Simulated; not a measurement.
# Relaxing curium (dhcp)

Theory: DFT, PBEsol, plane waves (420 eV) with PAW, scalar-relativistic. (PAW data from PBE, frozen cores regenerated.)

k-point mesh 11×11×3, Fermi-Dirac smearing 0.05 eV, starting moments 7.00 ×2, -7.00 ×2 μB. The volume is held at 97.5 % of the element's usual volume; shape and atoms relax.

Starting structure:

```yaml
crystal:
  lattice:
    - [3.45844, 0.00000, 0.00000]
    - [-1.72922, 2.99509, 0.00000]
    - [0.00000, 0.00000, 11.29525]
  atoms:
    - { symbol: Cm, position: [0.00000, 0.00000, 0.00000] }
    - { symbol: Cm, position: [0.00000, 0.00000, 0.50000] }
    - { symbol: Cm, position: [0.33333, 0.66667, 0.25000] }
    - { symbol: Cm, position: [0.66667, 0.33333, 0.75000] }
```

Question: What cell and pressure does it end with?

Answer: P6_3/mmc (spin ignored) with a = 3.498 Å, c = 11.039 Å (c/a = 3.156), at -2.4 GPa.

Question: How much energy does the relaxation gain?

Answer: 5.3 meV per atom.

Question: Which magnetic state does it end in?

Answer: ferrimagnetic, largest moment 6.91 μB in the atomic sphere; moments 6.91 ×2, -6.84 ×2 μB.

Open f shells have many self-consistent states, so the state found may not be the lowest.

The PBEsol relaxation behind this (4 atoms in its input) took 14 s of wall time on 4 threads (processor not recorded). The program was a development build.
